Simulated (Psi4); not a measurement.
# C3H3 (cyclopropenyl radical) at UCCSD(T)/def2-SVP (density fitting with cc-pvqz-jkfit, sweep point 5)

Aim: the vertical electron affinity of C3H3 (cyclopropenyl radical) at UCCSD(T)/def2-SVP (density fitting with cc-pvqz-jkfit, sweep point 5), from 2 runs. 

The results are computed with Psi4 1.11.

2 further runs of the same task are left out: 2 set aside as unsound or not needed.

## Step 1: The system as given

C3H3: 6 atoms, total charge 0, spin state doublet. As SMILES, `[CH]1C=C1`. The shape is that of a GFN2-xTB optimisation.

Bond lengths: C1–C2 1.466 Å, C1–C3 1.467 Å, C2–C3 1.322 Å, C1–H4 1.078 Å, C2–H5 1.063 Å, C3–H6 1.063 Å. Angles: C1–C2–C3 63.2°, C2–C1–C3 53.6°, C1–C3–C2 63.2°, C1–C2–H5 148.2°, C3–C2–H5 148.5°, C2–C1–H4 128.1°, C3–C1–H4 128.1°, C1–C3–H6 148.2°, C2–C3–H6 148.5°.

## Step 2: A single-point energy at UCCSD(T)/def2-SVP (density fitting with cc-pvqz-jkfit, sweep point 5)

File job.in:

```
memory 1.6 GB

molecule geom {
  0 2
  C     -1.27762494    -0.99412822    -0.74695205
  C      1.09579549     0.42949695    -0.86245211
  C      0.30333884    -0.25309102     1.40555939
  H     -3.15376393    -0.34810645    -1.20812081
  H      2.45660617     1.39278485    -1.98417464
  H      0.57562947    -0.22697500     3.39614020
  units bohr
  symmetry c1
}

set {
  reference uhf
  puream true
  scf_type df
  num_frozen_docc 3
  df_basis_scf cc-pvqz-jkfit
  maxiter 150
}

e, wfn = energy('ccsd(t)/def2-SVP', return_wfn=True)
print_variables()
```

Launch:

```sh
$ psi4 -n 1 job.in job.out
```

job.out:

```text
[...]
  Running in c1 symmetry.
[...]
  Nuclear repulsion =   57.963474263152655
[...]
  Multiplicity = 2
[...]
  Nalpha       = 11
  Nbeta        = 10
[...]
    Number of basis functions: 57
[...]
   @DF-UHF iter   1:  -115.06187251535229   -5.03747e-01   4.40592e-03 ADIIS/DIIS
[...]
   @DF-UHF iter  20:  -115.10870401236085   -8.52651e-13   4.96388e-09 DIIS
[...]
   @S^2 Observed:                7.592402756E-01
[...]
    Orbital Energies [Eh]
    ---------------------
    Alpha Occupied:
       1A    -11.265078     2A    -11.263186     3A    -11.253934
       4A     -1.173411     5A     -0.809061     6A     -0.779318
       7A     -0.695822     8A     -0.555904     9A     -0.479621
      10A     -0.455562    11A     -0.289679
    Alpha Virtual:
      12A      0.143378    13A      0.217398    14A      0.217632
      15A      0.237931    16A      0.326018    17A      0.403475
      18A      0.445073    19A      0.447763    20A      0.641276
      21A      0.649413    22A      0.670004    23A      0.706334
      24A      0.765645    25A      0.792773    26A      0.842130
[...]
  @DF-UHF Final Energy:  -115.10870401236085
   => Energetics <=
    Nuclear Repulsion Energy =             57.9634742631526549
    One-Electron Energy =                -268.6266102348974982
    Two-Electron Energy =                  95.5544319593840044
    Total Energy =                       -115.1087040123608460
  UHF NO Occupations:
  HONO-2 :    9  A 1.9982271
  HONO-1 :   10  A 1.9979810
[...]
 Multipole Moments:
 ------------------------------------------------------------------------------------
     Multipole            Electronic (a.u.)      Nuclear  (a.u.)        Total (a.u.)
 ------------------------------------------------------------------------------------
 L = 1.  Multiply by 2.5417464519 to convert [e a0] to [Debye]
 Dipole X            :          0.3435099           -0.1112265            0.2322833
 Dipole Y            :         -0.3175805            0.7484549            0.4308744
 Dipole Z            :          0.0209123            0.1865797            0.2074920
 Magnitude           :                                                    0.5316589
[...]
      * MP2 total energy                      = -115.478887289155693
[...]
      * CCSD total energy                     = -115.505770687425482
[...]
      * CCSD(T) total energy                     = -115.521559130758732
[...]
```

Wall time 12 s (1 thread of Intel Xeon Platinum 8488C (Sapphire Rapids), shared host); peak memory 0.28 GiB.

## Step 3: The singlet anion

File input.inp:

```
memory 1.6 GB

molecule geom {
  -1 1
  C     -1.27762494    -0.99412822    -0.74695205
  C      1.09579549     0.42949695    -0.86245211
  C      0.30333884    -0.25309102     1.40555939
  H     -3.15376393    -0.34810645    -1.20812081
  H      2.45660617     1.39278485    -1.98417464
  H      0.57562947    -0.22697500     3.39614020
  units au
  symmetry c1
}

set globals {
  reference rhf
  puream true
  scf_type df
  num_frozen_docc 3
  df_basis_scf cc-pvqz-jkfit
}

e, wfn = energy("ccsd(t)/def2-SVP", return_wfn=True)
print_variables()
```

Launch:

```sh
$ psi4 input.inp input.out -n 1
```

input.out:

```text
[...]
  Running in c1 symmetry.
[...]
  Nuclear repulsion =   57.963474263152655
[...]
  Multiplicity = 1
[...]
  Nalpha       = 11
  Nbeta        = 11
[...]
    Number of basis functions: 57
[...]
   @DF-RHF iter   1:  -114.84064494950158   -2.82519e-01   8.64294e-03 DIIS/ADIIS
[...]
   @DF-RHF iter  14:  -114.99108498346169   -1.62146e-11   8.61829e-09 DIIS
[...]
    Orbital Energies [Eh]
    ---------------------
    Doubly Occupied:
       1A    -11.002710     2A    -11.000921     3A    -10.903463
       4A     -0.884107     5A     -0.535166     6A     -0.520870
       7A     -0.413890     8A     -0.252983     9A     -0.188731
      10A     -0.161705    11A      0.066264
[...]
  @DF-RHF Final Energy:  -114.99108498346169
   => Energetics <=
    Nuclear Repulsion Energy =             57.9634742631526549
    One-Electron Energy =                -274.3125561322003136
    Two-Electron Energy =                 101.3579968855859761
    Total Energy =                       -114.9910849834616897
[...]
 Multipole Moments:
 ------------------------------------------------------------------------------------
     Multipole            Electronic (a.u.)      Nuclear  (a.u.)        Total (a.u.)
 ------------------------------------------------------------------------------------
 L = 1.  Multiply by 2.5417464519 to convert [e a0] to [Debye]
 Dipole X            :          1.0730465           -0.1112265            0.9618200
 Dipole Y            :          0.3417098            0.7484549            1.0901647
 Dipole Z            :          0.4769214            0.1865797            0.6635011
 Magnitude           :                                                    1.5980584
[...]
      * MP2 total energy                      = -115.395585137456877
[...]
      * CCSD total energy                     = -115.421093246179893
[...]
      * CCSD(T) total energy                  = -115.438684823530579
[...]
```

It took 7.5 s on 1 thread of Intel Xeon Platinum 8488C (Sapphire Rapids), shared host; peak memory 0.27 GiB.

## Step 4: Results

Level: UCCSD(T)/def2-SVP (density fitting with cc-pvqz-jkfit, sweep point 5), 3 core orbitals frozen.

| quantity | value |
| --- | --- |
| doublet C3H3: total energy | -115.52156 Eh |
| doublet C3H3: HOMO energy (Hartree–Fock orbitals) (highest over α and β) | -7.88 eV |
| doublet C3H3: LUMO energy (Hartree–Fock orbitals) (lowest over α and β) | 3.90 eV |
| doublet C3H3: correlation energy (3 core orbitals frozen) | -412.9 mEh |
| doublet C3H3: (T) correction | -15.79 mEh |
| doublet C3H3: ⟨S²⟩ of the reference determinant | 0.759 |
| doublet C3H3: T1 diagnostic | 0.016 |
| singlet anion: total energy | -115.43868 Eh |
| singlet anion: HOMO energy (Hartree–Fock orbitals) | 1.80 eV |
| singlet anion: LUMO energy (Hartree–Fock orbitals) | 10.57 eV |
| singlet anion: HOMO–LUMO gap (to an unbound level, set by the basis) | 8.76 eV |
| singlet anion: correlation energy (3 core orbitals frozen) | -447.6 mEh |
| singlet anion: (T) correction | -17.59 mEh |
| singlet anion: T1 diagnostic | 0.011 |
| vertical electron affinity (to the singlet anion) | -2.255 eV |

What this shows: The anion lies 2.26 eV (218 kJ/mol) above the neutral: the electron isn't bound at this level, and such a value depends on the basis. Without diffuse functions anions come out too high. The triples (doublet C3H3) make up 3.8 % of the correlation energy. The triples (singlet anion) make up 3.9 % of the correlation energy. The HOMO (singlet anion) lies at positive energy, 1.80 eV: the electron is unbound at this level or held by a compact basis; values depend on the basis.
